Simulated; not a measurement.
The input, for the program:

```yaml
crystal:
  periodic: [false, false, false]
  atoms:
    - {symbol: B, position_ang: [0.000000, 0.000000, 1.257429]}
    - {symbol: C, position_ang: [0.000000, 0.000000, -3.693571]}
    - {symbol: H, position_ang: [0.000000, 0.000000, 2.436141]}
basis:
  gaussian: {orbitals: 6-31G}
magnetization: {spin_polarized: false, initial_magnetization: 2}
correlation: {active_space: {ras: {orbitals: [3, 2, 13], electrons: 9, max_holes: 2, max_particles: 2}, fixed_orbitals: true}}
```

```sh
$ dft run in.yaml --threads 1 --pin off --events-out ev --progress --plain --max-ram 2393MiB
```

(1) How does this run end?

## Answers

(1) Stopped by an error. The input was made wrong on purpose (electron count of the space is wrong), so the run isn't a sound calculation of what was asked.
```
285 factors; integrals over basis functions are off by at most 2.6e-4 eV
mean field evaluation 1: about -1707.7198 eV, gradient 9.3e0 eV
mean field evaluation 2: about -1707.7177 eV, gradient 9.3e0 eV
mean field evaluation 4: about -1708.4459 eV, gradient 8.9e-1 eV
mean field evaluation 8: about -1708.4526 eV, gradient 6.6e-5 eV
mean field evaluation 16: about -1708.4660 eV, gradient 6.6e-2 eV
mean field evaluation 32: about -1708.4526 eV, gradient 2.4e-6 eV
mean field -1708.47839871 eV, -62.7854231043 hartree, gradient 2.4e-6 eV, S^2 2.000000; 7 other end points of the search recorded, 0 dependent functions left out
reference -1708.47839871 eV, -62.7854231043 hartree; 7, 5 occupied and 13, 15 virtual orbitals, 285 factors
Error: 9 electrons in 18 orbitals form no window around the highest filled level of the reference
```

Run time: the run behind this (3 atoms in its input) lasted 0.15 s of wall time on one thread of Arm Neoverse V1. The host was shared, and the program was a development build.
